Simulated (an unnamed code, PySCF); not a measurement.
Molecule: C5H3O2, net charge 0, doublet state. It need not be the lowest isomer of its formula. SMILES: O=Cc1cc[c]o1
Geometry from a B3LYP-D3(BJ)/def2-TZVP (unnamed code) optimisation:
```xyz
10

C     -1.9738     0.2270     0.2616
C     -1.6109    -1.0853     0.2872
O     -0.3254    -1.2972     0.1205
C      0.2487    -0.0316    -0.0328
C     -0.7404     0.9101     0.0503
C      1.6807     0.0231    -0.2353
O      2.2930     1.0585    -0.3806
H     -2.9591     0.6405     0.3748
H     -0.5884     1.9735    -0.0325
H      2.1817    -0.9634    -0.2479
```
Charge 0, spin multiplicity 2.
Markedly spin-contaminated UHF reference, which strains HF, MP2 and, less, CCSD(T): O=Cc1cc[c]o1.

Property: enthalpy of formation at 298 K (from the atomisation energy, B3LYP-D3(BJ)/def2-TZVP harmonic zero-point and thermal terms from PySCF, and the atoms' enthalpies of formation in the G2/97 table; no spin-orbit terms, and no core term in the frozen-core levels), in kcal/mol. Cores are frozen in the correlated levels unless marked. UHF or UKS for open shells. No spin-orbit coupling. No relativistic terms. The coupled-cluster limit lacks core correlation, which all-electron functionals hold. Basis-set limits of correlation are two-point, X^-3; Hartree-Fock from the larger set. [CCSD(T)-MP2]/basis is that difference in the basis named.

```csv
level,program,enthalpy of formation at 298 K (kcal/mol),minus last row
HF-D3(BJ)/def2-TZVPD,PySCF + dftd3,337.5,300.1
HF-D4/def2-TZVPD,PySCF + dftd4,361.7,324.3
BLYP-D4/def2-TZVPD,unnamed code + dftd4,14.5,-22.9
PBE0-D3(BJ)/def2-TZVPD,unnamed code + dftd3,7.6,-29.8
PBE0/def2-TZVP,unnamed code,12.0,-25.4
BHLYP-D3(BJ)/def2-TZVPD,unnamed code + dftd3,86.9,49.5
BHLYP-D4/def2-TZVPD,unnamed code + dftd4,87.8,50.4
M06-2X/def2-TZVPD,PySCF,26.1,-11.3
CAM-B3LYP/def2-TZVPD,unnamed code,30.5,-6.9
B2GP-PLYP-D4/def2-TZVPD,unnamed code + dftd4,42.2,4.8
B2PLYP-D4/def2-TZVPD,unnamed code + dftd4,35.9,-1.5
B2PLYP/def2-TZVPD,unnamed code,39.8,2.4
CCSD/6-31G,unnamed code,236.5,199.1
"RI-MP2/CBS(cc-pVTZ,cc-pVQZ)+[CCSD(T)-MP2]/cc-pVDZ",unnamed code,36.3,-1.1
"RI-MP2/CBS(cc-pVTZ,cc-pVQZ)+[CCSD(T)-MP2]/cc-pVTZ",unnamed code,37.4,0.0
```
